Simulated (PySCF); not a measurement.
**singlet [SiHCl2]+ at 6 levels**

Wanted: a comparison of 6 runs (B2PLYP/STO-3G, PBE0/STO-3G, SVWN5/STO-3G, r2SCAN/STO-3G, wB97X-V/STO-3G, NEVPT2(2,2)/STO-3G) of singlet [SiHCl2]+. The job is set up through a Python script.

The results are computed with PySCF 2.14.0.

2 further runs of the same task are left out: 2 set aside as unsound or not needed.

## (1) The system as given

[SiHCl2]+ has 4 atoms, charge +1, and is taken as a singlet. SMILES of the parent species: `Cl[SiH]Cl`. Geometry: relaxed at PBE0-D4/def2-TZVP. That shape belongs to the parent species and isn't relaxed for this state.

Bond lengths: Cl1–Si2 2.047 Å, Si2–Cl3 2.047 Å, Si2–H4 1.488 Å. Angles: Cl1–Si2–Cl3 110.2°, Cl1–Si2–H4 108.0°, Cl3–Si2–H4 108.0°.

## (2) A single-point energy at B2PLYP/STO-3G (run 1)

The input, job.py:

```python
from pyscf import gto, dft, mp

system = gto.Mole()
system.atom = '''
Cl  -1.646600   0.177800   0.889400
Si   0.187600  -0.414200   0.200000
Cl   0.250900  -0.281300  -1.841700
H    1.208200   0.517700   0.752400
'''
system.basis = 'sto-3g'
system.verbose = 3
system.max_memory = 1860
system.charge = 1
system.build()

myscf = dft.RKS(system, xc='0.53*HF + 0.47*B88, 0.73*LYP')
myscf.conv_tol = 1e-10
myscf.grids.level = 5
myscf.kernel()
if not myscf.converged:
    myscf = myscf.newton().run(myscf.mo_coeff, myscf.mo_occ)

pt = mp.MP2(myscf, frozen=15).run()
etot = myscf.e_tot + 0.27 * pt.e_corr
print('PT2 part  %.8f' % (0.27 * pt.e_corr))
print(f'total energy: {etot:.8f} hartree')
```

On the command line:

```sh
$ OMP_NUM_THREADS=1 python job.py
```

Standard output:

```text
converged SCF energy = -1196.38794203936
E(RMP2) = -1196.48296743534  E_corr = -0.0950253959770438
E(SCS-RMP2) = -1196.4873238402  E_corr = -0.0993818008415368
PT2 part  -0.02565686
total energy: -1196.41359890 hartree
```

Run time: 4.5 s. Hardware: 1 thread of Arm Neoverse V1, shared host; peak memory 0.23 GiB.

## (3) The energy at PBE0/STO-3G (run 2)

The input, job.py:

```python
from pyscf import gto, dft

mol = gto.M(
    atom='''
Cl    -3.111623     0.335993     1.680722
Si     0.354513    -0.782725     0.377945
Cl     0.474132    -0.531580    -3.480309
H      2.283167     0.978311     1.421830
''',
    basis='sto-3g',
    charge=1,
    verbose=3,
    max_memory=1860,
    unit='bohr',
)

ks = dft.RKS(mol)
ks.xc = 'pbe0'
ks.grids.level = 5
ks.conv_tol = 1e-10
ks.kernel()
if not ks.converged:
    ks = ks.newton().run(ks.mo_coeff, ks.mo_occ)

energy = ks.e_tot
print('E = %.10f Eh' % energy)
```

On the command line:

```sh
$ OMP_NUM_THREADS=1 python job.py
```

Standard output:

```text
converged SCF energy = -1196.48737122291
E = -1196.4873712229 Eh
```

Run time: 4.2 s. Hardware: 1 thread of Arm Neoverse V1, shared host; peak memory 0.23 GiB.

Runs 3 to 4 aren't shown in full; the table further down has their settings and results.

## (4) A single-point energy at wB97X-V/STO-3G (run 5)

The input, calc.py:

```python
from pyscf import gto, dft

mol = gto.M(
    atom='Cl -1.646600 0.177800 0.889400; Si 0.187600 -0.414200 0.200000; Cl 0.250900 -0.281300 -1.841700; H 1.208200 0.517700 0.752400',
    basis='sto-3g',
    charge=1,
    max_memory=1860,
    verbose=3,
)

ks = dft.RKS(mol)
ks.xc = 'wb97x-v'
ks.grids.level = 5
ks.conv_tol = 1e-10
ks.nlcgrids.level = 1
ks.kernel()
if not ks.converged:
    ks = ks.newton().run(ks.mo_coeff, ks.mo_occ)

e_tot = ks.e_tot
print(f'total energy: {e_tot:.8f} hartree')
```

On the command line:

```sh
$ OMP_NUM_THREADS=1 python calc.py
```

Standard output:

```text
converged SCF energy = -1196.72706157276
total energy: -1196.72706157 hartree
```

Wall time 22 s (1 thread of Arm Neoverse V1, shared host); peak memory 0.23 GiB.

## (5) The energy at NEVPT2(2,2)/STO-3G (run 6)

The input, job.py:

```python
import numpy
from pyscf import gto, scf, mp, mcscf, mrpt

mol = gto.M(
    atom='Cl -1.646600 0.177800 0.889400; Si 0.187600 -0.414200 0.200000; Cl 0.250900 -0.281300 -1.841700; H 1.208200 0.517700 0.752400',
    basis='sto-3g',
    max_memory=1860,
    charge=1,
    verbose=3,
)

mf = scf.RHF(mol)
mf.conv_tol = 1e-10
mf.kernel()
if not mf.converged:
    mf = mf.newton().run(mf.mo_coeff, mf.mo_occ)

pt = mp.MP2(scf.addons.convert_to_uhf(mf)).run()
noons, natorbs = mcscf.addons.make_natural_orbitals(pt)
print('natural occupations', numpy.round(noons[:40], 4))
cas = mcscf.CASSCF(mf, 2, 2)
cas.fix_spin_(ss=0.0)
cas.natorb = True
cas.kernel(natorbs)
e_pt2 = mrpt.NEVPT(cas).kernel()
e_tot = cas.e_tot + e_pt2
print('E = %.10f Eh' % e_tot)
```

On the command line:

```sh
$ OMP_NUM_THREADS=1 python job.py
```

Standard output:

```text
converged SCF energy = -1195.12242536153
E(UMP2) = -1195.18830150246  E_corr = -0.0658761409293235
E(SCS-UMP2) = -1195.19179991792  E_corr = -0.0693745563872207
natural occupations [2.     2.     2.     2.     2.     2.     2.     2.     2.     2.
 2.     1.9999 1.9998 1.9998 1.9998 1.9992 1.9992 1.9979 1.9976 1.9932
 1.9915 1.9817 1.9767 1.9752 0.0397 0.0179 0.0177 0.0131]
CASSCF energy = -1195.13391949917
CASCI E = -1195.13391949917  E(CI) = -1.90009118772196  S^2 = 0.0000000
Sr    (-1)',   E = -0.00000000002235
Si    (+1)',   E = -0.00000005099964
Sijrs (0)  ,   E = -0.02722345567374
Sijr  (+1) ,   E = -0.01077598534000
Srsi  (-1) ,   E = -0.00176333613838
Srs   (-2) ,   E = -0.00046653676992
Sij   (+2) ,   E = -0.00211292818750
Sir   (0)' ,   E = -0.01593606271412
Nevpt2 Energy = -0.058278355845655
E = -1195.1921978550 Eh
```

It took 1.3 s on 1 thread of Arm Neoverse V1, shared host; peak memory 0.12 GiB.

## (6) Overview of the runs

```tsv
run	level	frozen core orbitals	nlc grid	energy (Eh)	HOMO energy (eV)	LUMO energy (eV)	HOMO–LUMO gap (eV)	wall time
1	B2PLYP/STO-3G	15	–	-1196.413599	-15.82	-9.15	6.67	4.5 s
2	PBE0/STO-3G	–	–	-1196.487371	-14.66	-10.39	4.27	4.2 s
3	SVWN5/STO-3G	–	–	-1192.640913	-13.18	-11.03	2.15	2.9 s
4	r2SCAN/STO-3G	–	–	-1196.841480	-13.54	-11.08	2.46	6 s
5	wB97X-V/STO-3G	–	1	-1196.727062	-17.04	-8.32	8.72	22 s
6	NEVPT2(2,2)/STO-3G	–	–	-1195.192198	-17.88	-6.91	10.97	1.3 s
```

## (7) What came out

```
                                    quantity           value
                         run 6: total energy  -1195.19220 Eh
  run 6: HOMO energy (Hartree–Fock orbitals)       -17.88 eV
  run 6: LUMO energy (Hartree–Fock orbitals)        -6.91 eV
run 6: HOMO–LUMO gap (Hartree–Fock orbitals)        10.97 eV
```

In words: Over runs 1, 2, 3, 4, 5 the HOMO–LUMO gap runs from 2.15 eV (SVWN5/STO-3G) to 8.72 eV (wB97X-V/STO-3G). Totals of different functionals can't be ranked against each other. In runs 1, 2, 3, 4, 5, 6 the basis is minimal, so the values are rough. All runs together took 41 s, the longest 22 s.
